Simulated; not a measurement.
Antifluorite Na2Se, treated with r²SCAN+rVV10 (plane waves, PAW).

Settings: plane-wave cutoff 500 eV, 10×10×10 k mesh, Fermi–Dirac smearing 0.05 eV, scalar-relativistic PAW data made under PBE.

Computed at the level's own relaxed cell.

Question: Give the computed equilibrium volume per atom, equilibrium lattice constant a and band gap.

Answer: 
- equilibrium volume per atom = 25.62 Å³/atom
- equilibrium lattice constant a = 6.749 Å
- band gap = 2.64 eV (on the SCF k mesh)

Spin–orbit coupling is not included.

Computed values are for the static lattice.

Cost on a shared machine: very roughly 30 core-seconds.

The program is a code for electronic structure.
